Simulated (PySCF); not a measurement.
methyl ethyl ether (C3H8O), singlet, geometry from GFN2-xTB. Base run: PySCF with SVWN5/STO-3G.

Geometry (Å):
```xyz
12

O      0.0222    -0.7064    -0.0089
C     -0.0019     0.7038     0.0091
C      1.3194    -1.2358    -0.0043
C     -1.4492     1.1675     0.0022
H      0.5154     1.0750     0.9090
H      0.5311     1.0980    -0.8717
H      1.2156    -2.3187    -0.0192
H      1.8872    -0.9109    -0.8862
H      1.8714    -0.9339     0.8957
H     -1.9499     0.7991    -0.8886
H     -1.9654     0.7763     0.8743
H     -1.4924     2.2530     0.0159
```
All else is at PySCF's defaults.
Base energy -190.17954 Eh.

Each row names what was changed in the base input (with any setting that the change needs).

```tsv
change	ΔE vs base (kcal/mol)	<S^2>	SCF cycles	dipole (D)
base	0.000	0.000	8	1.00
charge = 1; multiplicity = 2; reference = restricted open-shell	163.5	0.750	11	-
charge = 0; multiplicity = 3; reference = restricted open-shell	[?]	2.000	10	0.87
charge = 0; multiplicity = 5	530.1	6.002	13	0.50
charge = 2; multiplicity = 1	553.1	0.000	14	-
charge = 1; multiplicity = 2	163.3	0.751	10	-
charge = 0; multiplicity = 3	213.1	2.001	10	0.87
reference = unrestricted	0.000	0.000	9	1.00
charge = -1; multiplicity = 2	262.3	0.751	11	-
charge = 1; multiplicity = 4	[?]	[?]	12	-
charge = 0; multiplicity = 5; reference = restricted open-shell	530.5	6.000	19	0.50
```

Q: Fill in the missing entries.

A: 
- charge = 0; multiplicity = 3; reference = restricted open-shell, ΔE vs base (kcal/mol): 213.3
- charge = 1; multiplicity = 4, ΔE vs base (kcal/mol): 423.8
- charge = 1; multiplicity = 4, <S^2>: 3.751

Open shells are given as the SCF converged; they aren't shown to be the lowest states, and a large step between rows can be another state.

All states are at the same geometry, so the differences are vertical. Another spin state of an ion may lie lower. Anions depend strongly on diffuse functions, and one that lies above the neutral species isn't bound at this level. A row whose <S^2> is well above S(S+1) is a mixture of spin states.
